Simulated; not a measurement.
Results of r²SCAN-D4 (plane waves, PAW) for chalcopyrite AgAlSe₂.

Run with plane-wave cutoff 560 eV, 8×8×8 k mesh, Fermi–Dirac smearing 0.01 eV, no spin polarisation, scalar-relativistic PAW data made under PBE.

On both sides of the equilibrium volume: at 23.824 Å³/atom the pressure is 1.29 GPa and the direct gap at Γ 1.890 eV; at 24.797 Å³/atom they are -1.16 GPa and 1.763 eV. The fitted bulk modulus is 61.0 GPa.

Task: Work out the volume deformation potential of this gap and its pressure coefficient, in two ways.

Result: a_V = dE_g/d ln V = (1.763 − 1.890)/ln(24.797/23.824) = -3.17 eV. Since dP = −B d ln V, dE_g/dP = −a_V/B = 52 meV/GPa. Straight from the pressures: (1.890 − 1.763)/(1.29 − (-1.16)) = 52 meV/GPa. At this level and over this range the gap at Γ widens under pressure.

Spin–orbit coupling is not included.

Note: the bulk modulus comes from volumes at which shape and atoms were relaxed.
